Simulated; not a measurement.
# One shape, several levels: [CF3]− (SMILES F[C-](F)F)

We compute a comparison of 5 runs (B2PLYP/STO-3G, BHLYP/STO-3G, CAM-B3LYP/STO-3G, PBE/STO-3G, CCSD(T)/STO-3G) of [CF3]−. 

Program for the calculation: unnamed code.

4 further runs of the same task are left out: 4 that didn't finish.

### 1 The system as given

[CF3]−: 4 atoms, total charge -1, spin state singlet. SMILES: `F[C-](F)F`. The F4–C2 distance was set to 2.839 Å, away from the relaxed value. At this shape a bond of the SMILES string is far longer than usual.

Bond lengths: F1–C2 1.420 Å, C2–F3 1.420 Å. Angles: F1–C2–F3 100.0°.

### 2 The energy at B2PLYP/STO-3G (run 1)

File job.yaml:

```yaml
crystal:
  periodic: [false, false, false]
  atoms:
    - {symbol: F, position_ang: [-1.907503, -1.157806, -0.005402]}
    - {symbol: C, position_ang: [-0.752103, -1.297106, -0.818802]}
    - {symbol: F, position_ang: [-0.015203, -2.231006, -0.043602]}
    - {symbol: F, position_ang: [0.618700, 1.096100, -0.144200]}
basis:
  gaussian:
    orbitals: STO-3G
total_charge: -1
hamiltonian:
  xc: {name: B2PLYP}
correlation:
  frozen_orbitals: {C: 1, F: 1}
accuracy: high
```

The run is started by

```console
$ dft run job.yaml --threads 1 --pin off --max-ram 2610MiB --events-out events.jsonl --progress --plain --runs-dir runs
```

What it wrote:

```text
Warning: RAYON_NUM_THREADS=1 ignored (pool sized by the plan → 1); use --threads N
Functional definition: B2PLYP
  name "B2PLYP"
  parameter a = 0.53
  parameter c = 0.27
  exchange = (1 - a)*b88_x + a*exact_x
  correlation = (1 - c)*lyp_c + c*(mp2_os + mp2_ss)
337 factors; integrals over basis functions are off by at most 3.6e-8 eV
mean field evaluation 1: about -9030.2198 eV, gradient 1.2e1 eV
mean field evaluation 2: about -9030.2446 eV, gradient 1.2e1 eV
mean field evaluation 4: about -9006.4533 eV, gradient 3.0e1 eV
mean field evaluation 8: about -9032.6754 eV, gradient 9.5e0 eV
mean field evaluation 16: about -9033.6636 eV, gradient 1.1e-2 eV
mean field evaluation 32: about -8832.3350 eV, gradient 2.8e1 eV
mean field -9033.66364592 eV, -331.9810157503 hartree, gradient 1.4e-8 eV, S^2 0.000000; 0 other end points of the search recorded, 0 dependent functions left out; unrestricted orbitals would lower it
4 core orbitals not correlated: weight in the atoms' cores, before any rotation towards them, 1.000 or more for the frozen orbitals, at most 0.000 for the correlated occupied ones
reference -9033.66365655 eV, -331.9810161409 hartree; 13, 13 occupied and 3, 3 virtual orbitals, 337 factors
second order -7.97522353 eV of doubles, -0.00000000 eV of singles
Total energy: -9035.81696690 eV, -332.0601488368 hartree
```

Run time: 1.4 s. Hardware: 1 thread of Arm Neoverse V2, shared host; peak memory 0.095 GiB.

### 3 A single-point energy at BHLYP/STO-3G (run 2)

File job.yaml:

```yaml
basis:
  gaussian: {orbitals: STO-3G}
crystal:
  periodic: [false, false, false]
  atoms:
    - {symbol: F, position_ang: [-1.907503, -1.157806, -0.005402]}
    - {symbol: C, position_ang: [-0.752103, -1.297106, -0.818802]}
    - {symbol: F, position_ang: [-0.015203, -2.231006, -0.043602]}
    - {symbol: F, position_ang: [0.618700, 1.096100, -0.144200]}
total_charge: -1
hamiltonian: {xc: {name: BHLYP}}
accuracy: high
```

The run is started by

```console
$ dft run job.yaml --threads 1 --pin off --max-ram 2610MiB --events-out events.jsonl --progress --plain --runs-dir runs
```

What it wrote:

```text
Warning: RAYON_NUM_THREADS=1 ignored (pool sized by the plan → 1); use --threads N
Functional definition: BHLYP
  name "BHLYP"
  parameter a = 0.5
[... 1 set-up line as earlier in the session ...]
  correlation = lyp_c
337 factors; integrals over basis functions are off by at most 3.6e-8 eV
mean field evaluation 1: about -9039.3868 eV, gradient 1.2e1 eV
mean field evaluation 2: about -8855.1467 eV, gradient 1.2e2 eV
mean field evaluation 4: about -9041.7096 eV, gradient 9.4e0 eV
mean field evaluation 8: about -9041.7531 eV, gradient 1.0e1 eV
mean field evaluation 16: about -9042.8666 eV, gradient 1.9e-8 eV
mean field -9042.86663238 eV, -332.3192192647 hartree, gradient 2.3e-8 eV, S^2 0.000000; 0 other end points of the search recorded, 0 dependent functions left out
reference -9042.86664370 eV, -332.3192196809 hartree; 17, 17 occupied and 3, 3 virtual orbitals, 337 factors
Total energy: -9042.86664370 eV, -332.3192196809 hartree
```

Wall time 1 s (1 thread of Arm Neoverse V2, shared host); peak memory 0.091 GiB.

Run 3 isn't shown in full; the table further down has it.

### 4 A single-point energy at PBE/STO-3G (run 4)

File in.yaml:

```yaml
crystal:
  periodic: [false, false, false]
  atoms:
    - {symbol: F, position_ang: [-1.907503, -1.157806, -0.005402]}
    - {symbol: C, position_ang: [-0.752103, -1.297106, -0.818802]}
    - {symbol: F, position_ang: [-0.015203, -2.231006, -0.043602]}
    - {symbol: F, position_ang: [0.618700, 1.096100, -0.144200]}
basis:
  gaussian:
    orbitals: STO-3G
total_charge: -1
hamiltonian:
  xc: pbe
accuracy: high
```

The run is started by

```console
$ dft run in.yaml --threads 1 --pin off --max-ram 2610MiB --events-out events.jsonl --progress --plain --runs-dir runs
```

What it wrote:

```text
Warning: RAYON_NUM_THREADS=1 ignored (pool sized by the plan → 1); use --threads N
Functional definition: PBE
  name "PBE"
  parameter kappa = 0.804
  parameter beta = 0.06672455060314922
  exchange = pbe_x(kappa = kappa, mu = beta*pi^2/3)
  correlation = pbe_c(beta = beta)
337 factors; integrals over basis functions are off by at most 3.6e-8 eV
mean field evaluation 1: about -9030.0684 eV, gradient 3.3e1 eV
mean field evaluation 2: about -8585.9572 eV, gradient 3.1e1 eV
mean field evaluation 4: about -9032.0514 eV, gradient 1.6e1 eV
mean field evaluation 8: about -9031.8160 eV, gradient 1.7e1 eV
mean field evaluation 16: about -9037.7675 eV, gradient 2.6e-5 eV
mean field evaluation 32: about -9037.6799 eV, gradient 2.2e0 eV
mean field -9037.76754685 eV, -332.1318313279 hartree, gradient 3.8e-8 eV, S^2 0.000000; 2 other end points of the search recorded, 0 dependent functions left out
reference -9037.76754767 eV, -332.1318313581 hartree; 17, 17 occupied and 3, 3 virtual orbitals, 337 factors
Total energy: -9037.76754767 eV, -332.1318313581 hartree
```

Run time: 1.1 s. Hardware: 1 thread of Arm Neoverse V2, shared host; peak memory 0.091 GiB.

### 5 A single-point energy at CCSD(T)/STO-3G (run 5)

File job.yaml:

```yaml
basis:
  gaussian: {orbitals: STO-3G}
crystal:
  periodic: [false, false, false]
  atoms:
    - symbol: F
      position_ang: [-1.907503, -1.157806, -0.005402]
    - symbol: C
      position_ang: [-0.752103, -1.297106, -0.818802]
    - symbol: F
      position_ang: [-0.015203, -2.231006, -0.043602]
    - symbol: F
      position_ang: [0.618700, 1.096100, -0.144200]
total_charge: -1
correlation: {method: ccsd_t, frozen_orbitals: {C: 1, F: 1}}
accuracy: high
scf: {omitted_lower_state_checks: [cluster_reference, increment]}
```

The run is started by

```console
$ dft run job.yaml --threads 1 --pin off --max-ram 2610MiB --events-out events.jsonl --progress --plain --runs-dir runs
```

What it wrote:

```text
Warning: RAYON_NUM_THREADS=1 ignored (pool sized by the plan → 1); use --threads N
[... 11 lines left out ...]
4 core orbitals not correlated: weight in the atoms' cores, before any rotation towards them, 1.000 or more for the frozen orbitals, at most 0.000 for the correlated occupied ones
[... 51 lines left out ...]
WARN: these amplitudes may be one of several solutions (largest doubles amplitude 0.95, level shift 7.27 eV)
Total energy: -9014.69733655 eV, -331.2840167370 hartree
Checks for a lower state left out: cluster_reference, increment
```

Wall time 0.26 s (1 thread of Arm Neoverse V2, shared host).

### 6 Overview of the runs

```tsv
run	level	frozen core orbitals	energy (Eh)	wall time
1	B2PLYP/STO-3G	4	-332.060149	1.4 s
2	BHLYP/STO-3G	–	-332.319220	1 s
3	CAM-B3LYP/STO-3G	–	-332.289796	1.1 s
4	PBE/STO-3G	–	-332.131831	1.1 s
5	CCSD(T)/STO-3G	4	-331.284017	0.26 s
```

### 7 Results

```
                                          quantity          value
                               run 5: total energy  -331.28402 Eh
run 5: correlation energy (4 core orbitals frozen)     -225.0 mEh
                             run 5: (T) correction     -23.43 mEh
                              run 5: T1 diagnostic          0.108
```

In words: Totals of different functionals can't be ranked against each other. In run 5 the T1 diagnostic is large, so a single reference may not serve. In runs 1, 5 the log says that unrestricted orbitals would lower the reference, so the values rest on an unstable closed-shell determinant (other closed-shell runs at this shape may share the fault). In runs 1, 2, 3, 4, 5 the basis is minimal, so the values are rough. All runs together took 4.8 s, the longest 1.4 s.
